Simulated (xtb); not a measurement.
CH₂NO, charge +1, triplet, at a GFN2-xTB geometry of the parent state (a state made from the parent by changing its charge; the spin is typed, not shown lowest).

xtb was given this input:
```
$ xtb mol.xyz --gfn 2 --chrg 1 --uhf 2 --json

# file mol.xyz
5

O     -0.26239492     1.20792016    -0.01400583
C     -0.41467571     0.01679901     0.00061495
N      0.43485650    -0.99377497     0.01109142
H      0.09501155    -1.93993374     0.02313653
H      1.44820656    -0.86779678     0.00758046
```

### Question
Give the partial charges in atom order at the level GFN2-xTB (xtb).

### Answer
O1 0.06, C2 0.25, N3 0.03, H4 0.33, H5 0.32

### Question
What is the computed total energy (GFN2-xTB)?

### Answer
-9.4477 Eh
